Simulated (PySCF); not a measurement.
## `[H]/N=C\OCC`, C3H7NO

Geometry:
```tsv
atom	x (Å)	y (Å)	z (Å)
C1	-1.823	0.276	0.045
C2	-0.416	-0.305	0.073
O3	0.540	0.725	-0.140
C4	1.383	0.682	-1.183
N5	1.556	-0.139	-2.108
H6	-2.548	-0.503	0.264
H7	-1.911	1.064	0.787
H8	-2.039	0.697	-0.935
H9	-0.315	-1.094	-0.681
H10	-0.204	-0.739	1.056
H11	2.016	1.565	-1.161
H12	0.955	-0.960	-2.116
```

Theory: quadratic response wB97X-D/aug-cc-pVDZ first hyperpolarisability, Taylor convention, gas phase (PySCF 2.14.0). Geometry: GFN2-xTB, dihedral held. The dihedral C1–C2–O3–C4 is held at 240°.

Question: Give the tensor of the static β(0;0,0) in the axes of these coordinates.

Answer: In au, Taylor convention; rows are the first index (the induced dipole):
|  | xx | yy | zz | xy | xz | yz |
| --- | --- | --- | --- | --- | --- | --- |
| x | +7.3 | +13.6 | -22.5 | +29.2 | +24.1 | -12.4 |
| y | +29.2 | +10.5 | +2.3 | +13.6 | -12.4 | -22.5 |
| z | +24.1 | -22.5 | +44.4 | -12.4 | -22.5 | +2.3 |

Norm of βᵢ = ⅓ Σⱼ (βᵢⱼⱼ + βⱼᵢⱼ + βⱼⱼᵢ): 62.4 au, hyper-Rayleigh value 36.6 au.

Run time: the PySCF run behind this (12 atoms in its input) needed 24 s of wall time on one thread of Arm Neoverse V1, with a peak memory of 0.61 GiB. The host was shared, so the time is rough.
